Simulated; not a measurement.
LuBrO in space group P4/nmm (No. 129; Lu on 2c, Br on 2c, O on 2b) is relaxed with PBE+D3(BJ) in a plane-wave PAW code. What lattice parameters of the conventional cell result?

a = 3.758 Å, c = 8.292 Å.

Give the free coordinates with the occupied sites.

In one choice of origin and axes:

```tsv
atom	site	symmetry	x	y	z
Lu	2c	4mm	0.0000	0.5000	0.3653
Br	2c	4mm	0.5000	0.0000	0.1673
O	2b	-4m2	0.5000	0.5000	0.5000
```

Is it a metal or does it have a gap at this level?

A gap of 4.18 eV.

A phase with this formula and space group has been measured at room temperature (as given in COD 2214421: Acta Crystallographica Section E 63, i156 (2007)). Symmetry was held in the PBE+D3(BJ) relaxation; of distortions, only those at the zone centre were tested. Spin–orbit coupling is left out wherever it is not named.

Potentials: the later of the program's two PAW sets.
